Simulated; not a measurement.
in.yaml

```yaml
crystal:
  periodic: [false, false, false]
  atoms:
    - {symbol: Ge, position_ang: [0.002329, -0.123668, 2.751996]}
    - {symbol: Ge, position_ang: [0.001489, -0.072427, 0.409707]}
    - {symbol: N, position_ang: [0.049466, -0.294314, -1.311590]}
    - {symbol: H, position_ang: [-0.053284, 0.490409, -1.850112]}
basis:
  gaussian: {orbitals: cc-pVDZ}
correlation: {method: fic_mrcisd_q, electrons: outside_noble_gas, active_space: {window: {electrons: 8, orbitals: 8}}}
```

```sh
$ dft run in.yaml --threads 1 --pin off --events-out ev --progress --plain --max-ram 2393MiB
```

(1) Roughly how long does this take on 1 thread of Arm Neoverse V1, shared host, and how much host memory?

```
838 factors; integrals over basis functions are off by at most 7.1e-4 eV
mean field evaluation 1: about -114434.4388 eV, gradient 4.3e1 eV
mean field evaluation 2: about -114434.4455 eV, gradient 4.3e1 eV
mean field evaluation 4: about -114439.5903 eV, gradient 4.5e0 eV
mean field evaluation 8: about -114439.7449 eV, gradient 1.9e-1 eV
mean field evaluation 16: about -114439.7456 eV, gradient 3.8e-2 eV
mean field evaluation 32: about -114439.6807 eV, gradient 7.1e-1 eV
mean field -114439.74569786 eV, -4205.5830843506 hartree, gradient 4.5e-6 eV, S^2 0.000000; 7 other end points of the search recorded, 0 dependent functions left out; unrestricted orbitals would lower it
reference -114439.74569786 eV, -4205.5830843506 hartree; 36, 36 occupied and 37, 37 virtual orbitals, 838 factors
state -114443.44774067 eV, -4205.7191319147 hartree
contracted CI cycle   1: correlation 0.00000000 eV, 0.0000000000 hartree, residual 1.93e1 eV
contracted CI cycle   2: correlation -5.37394356 eV, -0.1974887831 hartree, residual 3.96e0 eV
contracted CI cycle   3: correlation -5.64690454 eV, -0.2075199142 hartree, residual 1.48e0 eV
contracted CI cycle   4: correlation -5.69034149 eV, -0.2091161928 hartree, residual 7.47e-1 eV
...
state -114443.44774067 eV, -4205.7191319147 hartree; corrected -114449.89571851 eV, -4205.9560907298 hartree
state -114443.06945474 eV, -4205.7052301630 hartree
...
state -114443.06945474 eV, -4205.7052301630 hartree; corrected -114449.93641356 eV, -4205.9575862452 hartree
state -114443.06945474 eV, -4205.7052301630 hartree; corrected -114449.93641356 eV, -4205.9575862452 hartree
state -114442.64020543 eV, -4205.6894555418 hartree
contracted CI cycle   1: correlation 0.00000000 eV, 0.0000000000 hartree, residual 2.21e1 eV
contracted CI cycle   2: correlation -6.23045912 eV, -0.2289651495 hartree, residual 4.07e0 eV
contracted CI cycle   3: correlation -6.48714665 eV, -0.2383982423 hartree, residual 1.16e0 eV
contracted CI cycle   4: correlation -6.50996043 eV, -0.2392366332 hartree, residual 4.12e-1 eV
contracted CI cycle   5: correlation -6.51285165 eV, -0.2393428837 hartree, residual 1.68e-1 eV
contracted CI cycle   6: correlation -6.51331188 eV, -0.2393597968 hartree, residual 6.74e-2 eV
contracted CI cycle   7: correlation -6.51338506 eV, -0.2393624858 hartree, residual 2.47e-2 eV
contracted CI cycle   8: correlation -6.51339558 eV, -0.2393628728 hartree, residual 1.00e-2 eV
contracted CI cycle   9: correlation -6.51339735 eV, -0.2393629376 hartree, residual 3.96e-3 eV
contracted CI cycle  10: correlation -6.51339765 eV, -0.2393629487 hartree, residual 1.77e-3 eV
state -114442.64020543 eV, -4205.6894555418 hartree; corrected -114449.91164101 eV, -4205.9566758707 hartree
state -114443.06945474 eV, -4205.7052301630 hartree; corrected -114449.93641356 eV, -4205.9575862452 hartree
WARN: the results are in doubt because another end's mean lies 0.378 eV lower, and its corrected mean 0.041 eV higher
Total energy: -114449.93641356 eV, -4205.9575862452 hartree
In doubt: another end's mean lies 0.378 eV lower, and its corrected mean 0.041 eV higher
```

Natural occupations: 1.9744 1.9596 1.9183 1.9065 0.1002 0.0949 0.0304 0.0156.

Answers

(1) 67 s wall and 0.33 GiB.
